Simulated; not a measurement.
Results of the Gaussian-basis code of the program.

Basis-set series for `CC1N=C1N`. The species carries charge 0 and has multiplicity 1. The geometry is a stationary point of PBE0-D4/def2-TZVP. It is one conformer, not always the lowest.

```tsv
functional	basis	functions	energy (Eh)	HOMO (eV)	LUMO (eV)
PBE0-D4	def2-SVP	100	-226.94949	-6.74	1.42
PBE0-D4	def2-TZVPP	239	-227.20314	-6.90	0.75
ωB97M-V	def2-SVP	100	-227.10458	-8.97	3.10
ωB97M-V	def2-TZVPP	239	-227.36958	-9.15	2.12
```

Task: Give the rows for def2-QZVPP. (Best estimate.)

Result: The calculation gave: 
```
functional       basis  functions  energy (Eh)  HOMO (eV)  LUMO (eV)
   PBE0-D4  def2-QZVPP        465   -227.21598      -6.95       0.30
   ωB97M-V  def2-QZVPP        465   -227.38173      -9.20       1.40
```

Positive LUMOs are unbound and depend on the basis.

Wall-clock times of runs on this molecule (11 atoms): PBE0-D4/def2-SVP single point, 0.8 s; PBE0-D4/def2-TZVP vibrational analysis, 94 s. They ran on 4 threads (processor not recorded). The program was a development build.
